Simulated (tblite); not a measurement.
Species: C4H6P (charge -1).
Bonds: C1–C2, C2–C3 (triple), C3–P4, P4–C5. Hydrogens: H6, H7, H8 on C1; H9, H10, H11 on C5.
Bond orders are those of one Lewis drawing.

Computed with GFN2-xTB (tblite), gas phase: L-BFGS steps from a force-field or distance-geometry start until the largest atomic force falls under 0.01 eV/Å.

Step 6: E = -387.2541 eV
```
atom  x, y, z in Å  |  force x, y, z in eV/Å
C1      2.6968    0.3779    0.4153   -0.011   0.063  -0.058
C2      1.2915   -0.0416    0.5346   -0.196   0.000  -0.036
C3      0.0986   -0.3133    0.5494    0.150   0.068  -0.039
P4     -1.4626   -1.0068    0.9599   -0.150   0.427  -0.542
C5     -2.7430   -0.2296   -0.2791    0.170   0.017  -0.011
H6      3.0859    0.8653    1.3245   -0.280  -0.106   0.006
H7      2.8324    1.1023   -0.3995   -0.199  -0.040   0.005
H8      3.3832   -0.4553    0.1968   -0.269  -0.090   0.042
H9     -3.7008   -0.6795   -0.0031    0.116  -0.100   0.143
H10    -2.8874    0.8609   -0.1954    0.374  -0.282   0.092
H11    -2.5891   -0.4776   -1.3443    0.296   0.043   0.397
```

Step 7: E = -387.2906 eV
```
atom  x, y, z in Å  |  force x, y, z in eV/Å
C1      2.6801    0.3743    0.4159    0.050   0.071  -0.067
C2      1.2795   -0.0425    0.5320   -0.614  -0.071  -0.052
C3      0.0785   -0.2912    0.5185    0.468   0.032   0.085
P4     -1.4680   -1.0019    0.9524    0.169   0.342  -0.360
C5     -2.7113   -0.2333   -0.2668   -0.167   0.117  -0.207
H6      3.0694    0.8580    1.3219   -0.248  -0.038   0.125
H7      2.8193    1.0957   -0.3952   -0.182   0.057  -0.103
H8      3.3639   -0.4564    0.1999   -0.190  -0.201   0.008
H9     -3.6675   -0.6821    0.0089   -0.021  -0.127   0.136
H10    -2.8671    0.8535   -0.1956    0.379  -0.128   0.175
H11    -2.5715   -0.4715   -1.3328    0.355  -0.055   0.261
```

Step 8: E = -387.3146 eV
```
atom  x, y, z in Å  |  force x, y, z in eV/Å
C1      2.6703    0.3730    0.4150    0.021   0.037  -0.053
C2      1.2711   -0.0413    0.5287   -0.490  -0.032  -0.065
C3      0.0706   -0.2804    0.5040    0.369   0.015   0.079
P4     -1.4704   -0.9906    0.9383    0.344   0.106  -0.039
C5     -2.6961   -0.2344   -0.2620   -0.333   0.131  -0.242
H6      3.0545    0.8526    1.3223   -0.201   0.007   0.172
H7      2.8081    1.0929   -0.3945   -0.143   0.101  -0.147
H8      3.3483   -0.4604    0.2021   -0.132  -0.226  -0.016
H9     -3.6491   -0.6859    0.0180   -0.085  -0.110   0.099
H10    -2.8477    0.8463   -0.1922    0.304   0.097   0.196
H11    -2.5541   -0.4691   -1.3207    0.346  -0.126   0.015
```

Step 9: E = -387.3335 eV
```
atom  x, y, z in Å  |  force x, y, z in eV/Å
C1      2.6635    0.3729    0.4133   -0.023   0.000  -0.030
C2      1.2637   -0.0390    0.5247   -0.067   0.060  -0.069
C3      0.0675   -0.2747    0.4966    0.090   0.011   0.013
P4     -1.4665   -0.9801    0.9268    0.281  -0.116   0.205
C5     -2.6921   -0.2329   -0.2630   -0.282   0.056  -0.114
H6      3.0399    0.8488    1.3256   -0.161   0.016   0.137
H7      2.7975    1.0927   -0.3967   -0.095   0.089  -0.125
H8      3.3346   -0.4674    0.2034   -0.110  -0.171  -0.023
H9     -3.6389   -0.6907    0.0260   -0.112  -0.061   0.035
H10    -2.8283    0.8429   -0.1859    0.195   0.266   0.169
H11    -2.5355   -0.4699   -1.3118    0.285  -0.152  -0.197
```

**Question.** Estimate the geometry and energy of step 10. (The exact step hangs on the optimiser's Hessian estimate; all steps are aligned on step 9, rigid shifts and turns removed.)

**Answer.** E = -387.3482 eV, largest force 0.364 eV/Å
```
atom  x, y, z in Å  |  force x, y, z in eV/Å
C1      2.6567    0.3726    0.4114   -0.029  -0.007  -0.018
C2      1.2569   -0.0358    0.5201    0.272   0.129  -0.068
C3      0.0641   -0.2685    0.4886   -0.109   0.007  -0.034
P4     -1.4582   -0.9749    0.9226    0.072  -0.223   0.278
C5     -2.6917   -0.2306   -0.2655   -0.093  -0.018   0.022
H6      3.0246    0.8457    1.3306   -0.127   0.003   0.055
H7      2.7867    1.0938   -0.4003   -0.043   0.043  -0.062
H8      3.3208   -0.4761    0.2041   -0.104  -0.078  -0.020
H9     -3.6312   -0.6957    0.0337   -0.128   0.006  -0.044
H10    -2.8086    0.8452   -0.1780    0.104   0.260   0.115
H11    -2.5147   -0.4730   -1.3082    0.187  -0.121  -0.224
```

The energy changes by -0.0147 eV. The first-order estimate −F·Δx gives -0.0209 eV and the mean of the old and new forces, exact on a quadratic surface, -0.0147 eV. The step makes an angle of 56° with the force vector and moves no atom by more than 0.021 Å.

What follows is the cost of the whole relaxation. The run took 0.14 s wall on one thread, Arm Neoverse V2 (aarch64), shared host with 192 logical CPUs at a one-minute load of 106.
